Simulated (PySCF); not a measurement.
Several orderings of computed values.

All species are isolated and taken at one optimised geometry (atoms past krypton carry core potentials, spin–orbit coupling is left out); the electronic structure was computed with PySCF and density fitting.

Dipoles, sizes and rotational constants follow the conformer. The torsions of the flexible species, by atom-mapped SMILES:
- `[Cl:1][GeH2:2][NH:3][GeH3:4]`: Cl1–Ge2–N3–Ge4 -71°
- `[O:1]=[CH:2][c:3]1[cH:4][cH:5][cH:6][cH:7][c:8]1[SH:9]`: O1–C2–C3–C4 180°, H–S9–C8–C7 180°
- `[CH3:1]/[N:2]=[CH:3]/[CH2:4][SH:5]`: N2–C3–C4–S5 115°, H–S5–C4–C3 -63°
- `[NH2:1][c:2]1[cH:3][cH:4][cH:5][cH:6][cH:7]1`: H–N1–C2–C3 -160°, H–N1–C2–C3 -22°
- `[O:1]=[C:2]([OH:3])[C:4]([F:5])([F:6])[F:7]`: O1–C2–C4–F5 -6°, H–O3–C2–O1 0°
- `[CH3:1][C:2]([CH3:3])([CH3:4])[C:5](=[O:6])[F:7]`: C1–C2–C5–O6 1°
- `[F:1][B:2]([F:3])[CH2:4][CH2:5][NH:6][SiH3:7]`: F1–B2–C4–C5 -24°, B2–C4–C5–N6 174°, C4–C5–N6–Si7 84°

Question: Rank by HOMO energy, lowest first (CAM-B3LYP/def2-SVPD at PBE0-D3(BJ)/def2-SVP geometries).
A. `[O+]#[C-]->[Mo](<-[SH2])(<-[C-]#[O+])(<-[C-]#[O+])(<-[C-]#[O+])<-[C-]#[O+]`
B. `[SiH3]C1=CC=CO1`
C. `O=Cc1ccccc1S`
D. `Nc1ccccc1`
E. `C/N=C/CS`
F. `[Cl][GeH2][NH][GeH3]`

Answer: F (-9.01 eV), E (-8.42 eV), B (-8.06 eV), C (-7.77 eV), A (-7.66 eV), D (-7.13 eV).

Question: Rank by smallest rotational constant, lowest first (PBE0-D3(BJ)/def2-SVP).
A. `O=C(O)C(F)(F)F`
B. `FC1=C[C@H]1F`
C. `CC(C)(C)C(=O)F`
D. `NC1=CC=CC=C1`
E. `[Cl][GeH2][NH][GeH3]`
F. `FB(F)CCN[SiH3]`

Answer: F (0.684 GHz), E (0.752 GHz), D (1.780 GHz), C (1.994 GHz), A (2.088 GHz), B (3.158 GHz).

Q: By how much do the two ends of that ranking differ?

A: By 2.474 GHz, between `FC1=C[C@H]1F` and `FB(F)CCN[SiH3]`.

Question: Rank by lowest singlet excitation, highest first (TDDFT CAM-B3LYP/def2-SVPD at PBE0-D3(BJ)/def2-SVP geometries).
A. `[SiH3]c1ccco1`
B. `C/N=C/CS`
C. `O=Cc1ccccc1S`
D. `[O+]#[C-]->[Mo](<-[SH2])(<-[C-]#[O+])(<-[C-]#[O+])(<-[C-]#[O+])<-[C-]#[O+]`
E. `[Cl][GeH2][NH][GeH3]`
F. `Nc1ccccc1`

Answer: E (6.26 eV), A (5.91 eV), B (5.12 eV), F (4.89 eV), C (3.93 eV), D (3.31 eV).

Q: Give the two extremes of that set as wavelengths.

A: `[O+]#[C-]->[Mo](<-[SH2])(<-[C-]#[O+])(<-[C-]#[O+])(<-[C-]#[O+])<-[C-]#[O+]`: 375 nm; `[Cl][GeH2][NH][GeH3]`: 198 nm.

Question: Rank by static isotropic polarisability, lowest first (CAM-B3LYP/def2-SVPD at PBE0-D3(BJ)/def2-SVP geometries).
A. `[Cl][GeH2][NH][GeH3]`
B. `[SiH3]c1ccco1`
C. `O=Cc1ccccc1S`
D. `C/N=C/CS`
E. `NC1=CC=CC=C1`
F. `[O+]#[C-]->[Mo](<-[SH2])(<-[C-]#[O+])(<-[C-]#[O+])(<-[C-]#[O+])<-[C-]#[O+]`

Answer: D (69.7 au), B (76.1 au), E (78.5 au), A (82.8 au), C (107.9 au), F (147.4 au).

Q: Give the two extremes of that set as polarisability volumes in Å³.

A: `C/N=C/CS`: 10.33 Å³; `[O+]#[C-]->[Mo](<-[SH2])(<-[C-]#[O+])(<-[C-]#[O+])(<-[C-]#[O+])<-[C-]#[O+]`: 21.85 Å³.

Question: Rank by vertical ionisation energy, highest first (ΔSCF CAM-B3LYP/def2-SVPD at PBE0-D3(BJ)/def2-SVP geometries).
A. `[SiH3]c1ccco1`
B. `[O+]#[C-]->[Mo](<-[SH2])(<-[C-]#[O+])(<-[C-]#[O+])(<-[C-]#[O+])<-[C-]#[O+]`
C. `c1ccc(N)cc1`
D. `[Cl][GeH2][NH][GeH3]`
E. `C/N=C/CS`

Answer: D (9.65 eV), E (9.38 eV), A (8.81 eV), B (7.98 eV), C (7.87 eV).

Question: Rank by electronic spatial extent ⟨r²⟩ about the centre of nuclear charge, highest first (CAM-B3LYP/def2-SVPD at PBE0-D3(BJ)/def2-SVP geometries).
A. `C/N=C/CS`
B. `[Cl][GeH2][NH][GeH3]`
C. `O=Cc1ccccc1S`
D. `c1(N)ccccc1`
E. `c1c(occ1)[SiH3]`

Answer: C (1336 bohr²), B (1314 bohr²), A (782 bohr²), E (741 bohr²), D (687 bohr²).

Q: Give the two extremes of that set in Å².

A: `Nc1ccccc1`: 192 Å²; `O=Cc1ccccc1S`: 374 Å².

Wall-clock times: PBE0-D3(BJ)/def2-SVP geometry optimisation (6 runs, 7 to 16 atoms), 16 s to 4.5 min each; TDDFT CAM-B3LYP/def2-SVPD (6 runs, 10 to 15 atoms), 29 s to 22 min each. They ran on one thread of various AMD EPYC and Arm Neoverse processors (where recorded). This isn't a like-for-like benchmark. Some hosts were shared with other jobs.
